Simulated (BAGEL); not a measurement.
# C5H10S (cyclopentanethiol): HF/6-31G(d) (density fitting with cc-pvqz-jkfit, spherical functions)

What is the energy change on altering one bond length of C5H10S (cyclopentanethiol) at HF/6-31G* (density fitting with cc-pvqz-jkfit, spherical functions)? 

The results are computed with BAGEL 1.2.2.

2 further runs of the same task are left out: 2 set aside as unsound or not needed. Runs told in other sessions of the task aren't counted.

## Step 1: The structure to begin with

C5H10S: 16 atoms, total charge 0, spin state singlet. SMILES: `SC1CCCC1`. Geometry: relaxed at PBE0-D4/def2-TZVP. This is one conformer, not always the lowest.

Bond lengths: S1–C2 1.806 Å, C2–C3 1.524 Å, C3–C4 1.532 Å, C4–C5 1.549 Å, C2–C6 1.524 Å, C5–C6 1.533 Å, S1–H7 1.344 Å, C2–H8 1.097 Å, C3–H9 1.095 Å, C3–H10 1.091 Å, C4–H11 1.091 Å, C4–H12 1.092 Å, C5–H13 1.092 Å, C5–H14 1.091 Å, C6–H15 1.091 Å, C6–H16 1.095 Å. Some angles: S1–C2–C3 116.0°, S1–C2–C6 116.0°, C3–C2–C6 103.0°, C2–C3–C4 103.8°, C3–C4–C5 105.8°, C4–C5–C6 105.8°, C2–C6–C5 103.9°, S1–C2–H8 103.3°, C3–C2–H8 109.2°, C6–C2–H8 109.3°.

## Step 2: The energy at HF/6-31G(d) (density fitting with cc-pvqz-jkfit, spherical functions)

input.json reads:

```json
{ "bagel" : [

{
  "title" : "molecule",
  "basis" : "6-31gs.json",
  "df_basis" : "cc-pvqz-jkfit",
  "angstrom" : true,
  "geometry" : [
    { "atom" : "S", "xyz" : [    0.170540,    1.126080,    2.520590 ] },
    { "atom" : "C", "xyz" : [   -0.016010,    0.045260,    1.085410 ] },
    { "atom" : "C", "xyz" : [    1.199270,   -0.068900,    0.173560 ] },
    { "atom" : "C", "xyz" : [    0.657200,   -0.780020,   -1.070420 ] },
    { "atom" : "C", "xyz" : [   -0.859070,   -0.464650,   -1.110000 ] },
    { "atom" : "C", "xyz" : [   -1.137190,    0.407370,    0.119150 ] },
    { "atom" : "H", "xyz" : [    0.415420,    2.251970,    1.828720 ] },
    { "atom" : "H", "xyz" : [   -0.225690,   -0.933920,    1.532250 ] },
    { "atom" : "H", "xyz" : [    1.542370,    0.940050,   -0.078760 ] },
    { "atom" : "H", "xyz" : [    2.035260,   -0.586210,    0.646280 ] },
    { "atom" : "H", "xyz" : [    1.170710,   -0.455030,   -1.976900 ] },
    { "atom" : "H", "xyz" : [    0.817140,   -1.857740,   -0.990300 ] },
    { "atom" : "H", "xyz" : [   -1.439280,   -1.388830,   -1.059360 ] },
    { "atom" : "H", "xyz" : [   -1.152060,    0.037130,   -2.033800 ] },
    { "atom" : "H", "xyz" : [   -2.128980,    0.258420,    0.548230 ] },
    { "atom" : "H", "xyz" : [   -1.049610,    1.469040,   -0.134660 ] }
  ]
},
{ "title" : "hf" },
{ "title" : "print", "file" : "orbitals.molden", "orbitals" : true }

]}
```

The basis set 6-31G* is read from a file made from the Basis Set Exchange's data (not shown).

Run with:

```console
BAGEL_NUM_THREADS=1 BAGEL input.json > input.out
```

What it wrote:

```text
* using 1 threads per process

  ===============================================================
  ===============================================================

  *** Geometry ***

  { "atom" : "S", "xyz" : [      0.322274,      2.127983,      4.763225 ] },
  { "atom" : "C", "xyz" : [     -0.030255,      0.085529,      2.051128 ] },
  { "atom" : "C", "xyz" : [      2.266292,     -0.130202,      0.327981 ] },
  { "atom" : "C", "xyz" : [      1.241928,     -1.474024,     -2.022801 ] },
  { "atom" : "C", "xyz" : [     -1.623407,     -0.878061,     -2.097596 ] },
  { "atom" : "C", "xyz" : [     -2.148978,      0.769818,      0.225161 ] },
  { "atom" : "H", "xyz" : [      0.785030,      4.255607,      3.455780 ] },
  { "atom" : "H", "xyz" : [     -0.426492,     -1.764853,      2.895533 ] },
  { "atom" : "H", "xyz" : [      2.914657,      1.776437,     -0.148835 ] },
  { "atom" : "H", "xyz" : [      3.846084,     -1.107776,      1.221292 ] },
  { "atom" : "H", "xyz" : [      2.212321,     -0.859882,     -3.735800 ] },
  { "atom" : "H", "xyz" : [      1.544171,     -3.510620,     -1.871396 ] },
  { "atom" : "H", "xyz" : [     -2.719845,     -2.624508,     -2.001900 ] },
  { "atom" : "H", "xyz" : [     -2.177078,      0.070166,     -3.843325 ] },
  { "atom" : "H", "xyz" : [     -4.023189,      0.488343,      1.036005 ] },
  { "atom" : "H", "xyz" : [     -1.983475,      2.776083,     -0.254471 ] },

  Number of auxiliary basis functions:     1188

  Since a DF basis is specified, we compute 2- and 3-index integrals:
    o Being stored without compression. Storage requirement is 0.111 GB

  Number of basis functions:      108
  Number of electrons      :       56

    * METHOD: MOLECULE                             2.27

  *** RHF ***

  === Nuclear Repulsion ===
   302.5567244405

      * DIIS with orbital gradients will be used.

  === RHF iteration (6-31gs.json) ===
      0       -592.52433183          0.01214571           0.44
      1       -592.64910592          0.00463882           0.44
      2       -592.66665835          0.00182603           0.44
      3       -592.66939805          0.00020198           0.44
      4       -592.66944879          0.00007389           0.44
      5       -592.66945559          0.00001657           0.44
      6       -592.66945607          0.00000515           0.43
      7       -592.66945612          0.00000137           0.43
      8       -592.66945613          0.00000035           0.44
      9       -592.66945613          0.00000013           0.44
     10       -592.66945613          0.00000005           0.44
     11       -592.66945613          0.00000001           0.44
     12       -592.66945613          0.00000000           0.44
    * SCF iteration converged.

    * Permanent dipole moment:
           (    0.012415,     0.149663,     0.775291) a.u.

    * METHOD: HF                                   6.49

    * METHOD: PRINT                                0.03

  ===============================================================
```

Wall time 9 s (1 thread of Arm Neoverse V1, shared host); peak memory 0.37 GiB.

## Step 3: The distorted shape at the same level

hf.json reads:

```json
{ "bagel" : [

{
  "title" : "molecule",
  "basis" : "6-31gs.json",
  "df_basis" : "cc-pvqz-jkfit",
  "angstrom" : true,
  "geometry" : [
    { "atom" : "S", "xyz" : [       0.214476,       1.050834,       2.659121 ] },
    { "atom" : "C", "xyz" : [       0.027926,      -0.029986,       1.223941 ] },
    { "atom" : "C", "xyz" : [       1.243206,      -0.144146,       0.312091 ] },
    { "atom" : "C", "xyz" : [       0.701136,      -0.855266,      -0.931889 ] },
    { "atom" : "C", "xyz" : [      -0.815134,      -0.539896,      -0.971469 ] },
    { "atom" : "C", "xyz" : [      -1.093254,       0.332124,       0.257681 ] },
    { "atom" : "H", "xyz" : [       0.459356,       2.176724,       1.967251 ] },
    { "atom" : "H", "xyz" : [      -0.181754,      -1.009166,       1.670781 ] },
    { "atom" : "H", "xyz" : [       1.586306,       0.864804,       0.059771 ] },
    { "atom" : "H", "xyz" : [       2.079196,      -0.661456,       0.784811 ] },
    { "atom" : "H", "xyz" : [       1.214646,      -0.530276,      -1.838369 ] },
    { "atom" : "H", "xyz" : [       0.861076,      -1.932986,      -0.851769 ] },
    { "atom" : "H", "xyz" : [      -1.395344,      -1.464076,      -0.920829 ] },
    { "atom" : "H", "xyz" : [      -1.152060,       0.037130,      -2.033800 ] },
    { "atom" : "H", "xyz" : [      -2.085044,       0.183174,       0.686761 ] },
    { "atom" : "H", "xyz" : [      -1.005674,       1.393794,       0.003871 ] }
  ]
},

{
  "title" : "hf"
},

{
  "title" : "print",
  "file" : "orbitals.molden",
  "orbitals" : true
}

]}
```

The basis set 6-31G* is read from a file made from the Basis Set Exchange's data (not shown).

Run with:

```console
BAGEL_NUM_THREADS=1 BAGEL hf.json > hf.out
```

What it wrote:

```text
* using 1 threads per process

  ===============================================================
  ===============================================================

  *** Geometry ***

  { "atom" : "S", "xyz" : [      0.405301,      1.985788,      5.025010 ] },
  { "atom" : "C", "xyz" : [      0.052772,     -0.056665,      2.312913 ] },
  { "atom" : "C", "xyz" : [      2.349319,     -0.272396,      0.589767 ] },
  { "atom" : "C", "xyz" : [      1.324955,     -1.616219,     -1.761015 ] },
  { "atom" : "C", "xyz" : [     -1.540380,     -1.020256,     -1.835810 ] },
  { "atom" : "C", "xyz" : [     -2.065951,      0.627623,      0.486947 ] },
  { "atom" : "H", "xyz" : [      0.868057,      4.113412,      3.717566 ] },
  { "atom" : "H", "xyz" : [     -0.343465,     -1.907047,      3.157319 ] },
  { "atom" : "H", "xyz" : [      2.997684,      1.634243,      0.112951 ] },
  { "atom" : "H", "xyz" : [      3.929111,     -1.249971,      1.483078 ] },
  { "atom" : "H", "xyz" : [      2.295348,     -1.002076,     -3.474014 ] },
  { "atom" : "H", "xyz" : [      1.627198,     -3.652814,     -1.609610 ] },
  { "atom" : "H", "xyz" : [     -2.636818,     -2.766703,     -1.740115 ] },
  { "atom" : "H", "xyz" : [     -2.177078,      0.070166,     -3.843325 ] },
  { "atom" : "H", "xyz" : [     -3.940162,      0.346149,      1.297790 ] },
  { "atom" : "H", "xyz" : [     -1.900448,      2.633889,      0.007315 ] },

  Number of auxiliary basis functions:     1188

  Since a DF basis is specified, we compute 2- and 3-index integrals:
    o Being stored without compression. Storage requirement is 0.111 GB

  Number of basis functions:      108
  Number of electrons      :       56

    * METHOD: MOLECULE                             2.22

  *** RHF ***

  === Nuclear Repulsion ===
   301.8323342140

      * DIIS with orbital gradients will be used.

  === RHF iteration (6-31gs.json) ===
      0       -592.50995941          0.01212281           0.44
      1       -592.63430712          0.00469228           0.44
      2       -592.65230578          0.00186658           0.44
      3       -592.65517533          0.00020399           0.43
      4       -592.65522770          0.00007341           0.43
      5       -592.65523459          0.00001673           0.43
      6       -592.65523507          0.00000549           0.43
      7       -592.65523513          0.00000146           0.44
      8       -592.65523514          0.00000040           0.44
      9       -592.65523514          0.00000015           0.44
     10       -592.65523514          0.00000005           0.44
     11       -592.65523514          0.00000002           0.44
     12       -592.65523514          0.00000001           0.45
    * SCF iteration converged.

    * Permanent dipole moment:
           (   -0.024275,     0.167835,     0.699357) a.u.

    * METHOD: HF                                   6.50

    * METHOD: PRINT                                0.03

  ===============================================================
```

Run time: 9 s. Hardware: 1 thread of Arm Neoverse V1, shared host; peak memory 0.37 GiB.

## Step 4: Outcome

Level: HF/6-31G* (density fitting with cc-pvqz-jkfit, spherical functions).

```
                                                          quantity          value
                                         first shape: total energy  -592.66946 Eh
                                        first shape: dipole moment         2.01 D
                                          first shape: HOMO energy       -9.44 eV
                                          first shape: LUMO energy        4.77 eV
                                        first shape: HOMO–LUMO gap       14.21 eV
                                     distorted shape: total energy  -592.65524 Eh
                                    distorted shape: dipole moment         1.83 D
                                      distorted shape: HOMO energy       -9.47 eV
                                      distorted shape: LUMO energy        4.70 eV
                                    distorted shape: HOMO–LUMO gap       14.16 eV
energy change with the C5–H14 bond stretched from 1.091 to 1.255 Å       0.387 eV
```

**Reading.** With the C5–H14 bond stretched from 1.091 to 1.255 Å the energy rises by 0.39 eV (37.3 kJ/mol). The first shape isn't relaxed at this level, so the change isn't measured from a minimum.
